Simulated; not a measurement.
Two isomers of C4H5FO: A = `COC1(F)C=C1`, B = `OC(F)C1C=C1`.

Calculated with an electronic-structure code (gas phase, PBE0-D4/def2-TZVP geometries, no zero-point term in ΔE). CBS: MP2 limit from def2 TZ/QZ plus the TZ coupled-cluster correction, frozen cores. Functionals use def2-TZVPP. B3LYP here is the variant with VWN-RPA as its local correlation; programs differ in this. Each species was taken in one conformer, which may not be the lowest.

(1) Which isomer does CCSD(T)/CBS put lower? Give the gap. (Estimate.)

(2) Give E(B) − E(A) in kcal/mol with B3LYP-D4, HF/def2-TZVPP, B3LYP, ωB97M-V, MP2/def2-TZVPP, PBE0-D4, r2SCAN-D4. (Best estimate.)

Largest T1 diagnostic: 0.011.

Results:

(1) The program gave: B, by 8.8 kcal/mol.

(2) The calculation gave: B3LYP-D4 -6.6, HF/def2-TZVPP -6.4, B3LYP -6.4, ωB97M-V -7.7, MP2/def2-TZVPP -9.6, PBE0-D4 -7.4, r2SCAN-D4 -6.9. None reverses the order clearly.

In def2-TZVPP, CCSD(T) changes the Hartree–Fock value by −2.5 kcal/mol (the triples alone add −0.1 kcal/mol) and MP2 changes it by −3.2 kcal/mol.

Wall-clock times of runs on species here (11 atoms): PBE0-D4/def2-TZVPP single point (2 runs), 2.2 to 2.6 s each; CCSD(T)/def2-TZVPP single point (2 runs), 1.9 to 3.7 min each. They ran on 4 threads of Arm Neoverse V2 or Intel Xeon Platinum 8488C. The hosts were shared with other jobs. The program was a development build.
